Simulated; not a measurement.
Input file for the program: R-RI-MP2/aug-cc-pVTZ on CH2O2 (SMILES O=CO) with ghost functions, monomers drawn apart or pushed together. Files ending in .json are basis or fitting sets from the Basis Set Exchange.

Input:
```yaml
crystal:
  periodic: [false, false, false]
  atoms:
    - {symbol: O, position_ang: [0.96342391, 0.62089363, 5.34043235]}
    - {symbol: C, position_ang: [0.12079850, -0.11072937, 5.78497246]}
    - {symbol: O, position_ang: [-0.74591586, -0.83174764, 5.07330231]}
    - {symbol: H, position_ang: [-0.04420509, -0.28121684, 6.85832798]}
    - {symbol: H, position_ang: [-0.59215704, -0.67429788, 4.11576456]}
basis:
  gaussian:
    orbitals: aug-cc-pVTZ
    fitting: {mean_field: def2-universal-JKFIT, correlation: aug-cc-pVTZ-RIFIT.json}
    ghost_atoms:
      - {symbol: C, position_ang: [0.29125762, 0.19456602, -0.14672380]}
      - {symbol: N, position_ang: [-0.25247303, -0.29445536, 0.73202798]}
      - {symbol: H, position_ang: [0.80142222, 0.65319044, -0.96423133]}
magnetization: {spin_polarized: false}
correlation: {method: mp2, electrons: outside_noble_gas}
scf: {lower_state_search: off}
```

Program output:

```
WARN dft: RAYON_NUM_THREADS=2 ignored (pool sized by the plan → 2); use --threads N
Functional definition: HF
these checks for a lower state are left out or cut short: stability, starts, cluster_reference, orbital_swaps, neighbouring_geometries, increment
integrals: 0.28 GiB planned
435 factors; integrals over basis functions are off by at most 9.6e-1 eV
mean field: 0.51 GiB planned
mean field evaluation 1: about -5135.7260 eV, gradient 4.1e1 eV
mean field evaluation 2: about -5137.5183 eV, gradient 2.8e1 eV
mean field evaluation 4: about -5138.6896 eV, gradient 1.9e0 eV
mean field evaluation 8: about -5138.6992 eV, gradient 8.5e-7 eV
mean field -5138.69918684 eV, -188.8437119810 hartree, gradient 8.5e-7 eV, S^2 0.000000; 0 other end points of the search recorded, 0 dependent functions left out
3 core orbitals not correlated
668 factors; their error is unknown
reference -5138.69918684 eV, -188.8437119810 hartree; 9, 9 occupied and 287, 287 virtual orbitals, 668 factors
second order -17.48080743 eV of doubles, -0.00000000 eV of singles
Total energy: -5156.17999427 eV, -189.4861198051 hartree
Checks for a lower state left out: stability, starts, cluster_reference, orbital_swaps, neighbouring_geometries, increment
```

The run converged.

Cost: roughly 4 core-seconds.
